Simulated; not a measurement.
**What a trial cell of IrOs relaxes into**

Computed with an electronic-structure code, DFT PBE, scalar-relativistic, plane waves, PAW. Cutoff 420 eV, Γ-centred k mesh, Gaussian smearing, no spin polarisation in the final step.

The start puts IrOs on the CuAu (L1_0) structure type (P4/mmm, No. 123), with Ir in place of Cu, Os in place of Au, at a guessed volume.

```
CELL_PARAMETERS angstrom
2.81099 0.00000 0.00000
0.00000 2.81099 0.00000
0.00000 0.00000 3.68441
ATOMIC_POSITIONS crystal
Os 0.00000 0.00000 0.00000
Ir 0.50000 0.50000 0.50000
```

Steps on the 20×20×16 mesh (2 atoms). 4 of 7 steps are shown, and the free energy counts from the last. Trial steps that were taken back and renewals of the plane-wave basis can be among the rows.

```
step  ΔF (meV/atom) V (Å³/atom) P (GPa)
   1           87.4        14.56    -3.10
   2            1.1        14.27     2.91
   3            0.0        14.41    -0.95
   7            0.0        14.38     0.00
```

A final relaxation ran on a 20×20×16 mesh. The relaxed crystal, P4/mmm (No. 123):

Space group P4/mmm (No. 123). a = 2.720 Å, b = 2.720 Å, c = 3.888 Å, α = 90.00°, β = 90.00°, γ = 90.00°
```tsv
atom	site	symmetry	x	y	z
Os	1a	4/mmm	0.0000	0.0000	0.0000
Ir	1d	4/mmm	0.5000	0.5000	0.5000
```

```yaml
Volume_per_atom: 14.38 Å³
Density: 22.09 g/cm³
Energy_over_the_elements: 0.05 eV/atom
Gap_on_the_20×20×16_mesh: 0 eV (a metal)
```

Formation energies are uncorrected and refer to the elements' standard structures at the same level.

The final run used a 20×20×16 mesh on its 2-atom cell and 0.10 eV smearing. The k mesh leaves about 4 meV/atom of noise in metals. Spin–orbit coupling is left out.

A later test with randomly moved atoms came back to it.

Cost: 4 runs of about 6.4 core-minutes in all, on Intel Xeon Platinum 8488C (Sapphire Rapids) (shared hosts).